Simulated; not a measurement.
Cl$_{4}$Si, triplet, at the geometry of the source list (a higher spin typed on purpose: for a closed-shell molecule this is an excited state); CAM-B3LYP/STO-3G.

The input:
Input:
```yaml
crystal:
  periodic: [false, false, false]
  atoms:
    - {symbol: Cl, position_ang: [-1.18100000, -1.20450000, -1.10200000]}
    - {symbol: Si, position_ang: [0.00000000, 0.00000000, 0.00000000]}
    - {symbol: Cl, position_ang: [-0.78700000, 1.85430000, 0.04460000]}
    - {symbol: Cl, position_ang: [0.12880000, -0.72030000, 1.87740000]}
    - {symbol: Cl, position_ang: [1.83920000, 0.07050000, -0.82000000]}
basis:
  gaussian:
    orbitals: STO-3G
hamiltonian:
  xc: cam_b3lyp
magnetization: {spin_polarized: true, initial_magnetization: 2}
accuracy: high
```

**Question.** What does the program print? Leave out banner, timings and long lists.

**Answer.** 
```
Functional definition: CAM-B3LYP
898 factors; integrals over basis functions are off by at most 7.0e-9 eV
279 factors; integrals over basis functions are off by at most 7.9e-10 eV
mean field evaluation 1: about -57323.8294 eV, gradient 1.7e1 eV
mean field evaluation 2: about -57325.8679 eV, gradient 9.4e0 eV
mean field evaluation 4: about -57326.5425 eV, gradient 2.8e-1 eV
mean field evaluation 8: about -57326.5663 eV, gradient 4.5e-2 eV
mean field evaluation 16: about -57326.5707 eV, gradient 5.8e-4 eV
mean field evaluation 32: about -57326.5430 eV, gradient 2.1e-1 eV
mean field -57326.57070022 eV, -2106.7126158878 hartree, gradient 4.2e-8 eV, S^2 2.001478; 6 other end points of the search recorded, 0 dependent functions left out
reference -57326.57071655 eV, -2106.7126164880 hartree; 42, 40 occupied and 3, 5 virtual orbitals, 898 factors
Total energy: -57326.57071655 eV, -2106.7126164880 hartree
```
